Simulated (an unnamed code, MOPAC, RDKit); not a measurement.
Complex: H2O (SMILES O) (first 3 atoms) with CH4O (SMILES CO); geometry from B3LYP-D3(BJ)/def2-TZVP, rigid monomers moved along the line of their centres of mass till H3···O5 is 3.40 Å.
(charge 0, multiplicity 1):
```xyz
9

O     -0.1137     0.0485    -0.3098
H      0.6602    -0.1621    -0.8404
H      0.0978    -0.2565     0.5888
C      0.3842     0.7927     4.5554
O      0.5171    -0.4967     3.9525
H     -0.6034     1.2239     4.3722
H      1.1328     1.4312     4.0915
H      0.5720     0.7489     5.6316
H     -0.1489    -1.0861     4.3212
```

Counterpoise-corrected where a basis set is named; no monomer relaxation. RDKit's UFF carries no charges.

The state that PM7 reach isn't checked; PM7 holds dispersion and hydrogen-bond terms.

Run with the unnamed code with Gaussian orbitals; MOPAC for PM7 (differences of heats of formation); RDKit for the force fields. Values without a source in brackets are computed.

**Question.** One of these levels gives -6.0 kJ/mol for the interaction energy. Name it.
A. HF/aug-cc-pVDZ
B. PM7
C. UFF

**Answer.** A, HF/aug-cc-pVDZ. The others give -0.9 (UFF), -9.1 (PM7)
